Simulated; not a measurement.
C$_{2}$H$_{4}$ClNS, SMILES `C/N=C(/S)Cl`. Total charge 0; spin multiplicity 1. All single points use the PBE0-D4/def2-TZVP geometry. It is one conformer, not always the lowest.

```xyz
9

C    -0.833    1.120   -0.129
N     0.354    0.317   -0.168
C     0.397   -0.880    0.159
S     1.830   -1.883    0.122
Cl   -0.971   -1.846    0.736
H    -1.717    0.578    0.219
H    -1.024    1.513   -1.131
H    -0.657    1.977    0.524
H     2.620   -0.895   -0.332
```

(1) What is the dipole moment at B3LYP/def2-TZVPP? (Estimate.)

(2) And with PBE, r2SCAN, ωB97M-V? (An estimate is asked.)

(3) Give the Mulliken charges with B3LYP, ωB97M-V, PBE in def2-TZVPP. (An estimate is asked.)

## Answers

(1) The calculation gave: 1.09 D, with components (0.01, 1.04, -0.30) D in this frame, pointing from negative to positive charge.

(2) The calculation gave: PBE 1.14 D, r2SCAN 1.20 D, ωB97M-V 1.05 D.

(3) The program gave:
```tsv
atom	B3LYP	ωB97M-V	PBE
C1	-0.12	-0.20	-0.13
N2	-0.19	-0.21	-0.16
C3	0.10	0.08	0.09
S4	-0.07	-0.05	-0.09
Cl5	-0.12	-0.09	-0.11
H6	0.08	0.10	0.07
H7	0.11	0.12	0.10
H8	0.11	0.12	0.10
H9	0.12	0.12	0.12
```

B3LYP here is the variant with VWN-RPA as its local correlation; programs differ in this.

Wall-clock times of runs on this molecule (9 atoms): PBE0-D4/def2-TZVPP single point, 2.8 s; B97M-V/def2-TZVPP single point, 6.5 s; wB97M-V/def2-TZVPP single point, 8.5 s; PBE0-D4/def2-TZVP relaxation, 35 s; PBE0-D4/def2-TZVP vibrational analysis, 96 s. They ran on 4 threads of Arm Neoverse V2. The hosts were shared with other jobs. The program was a development build.
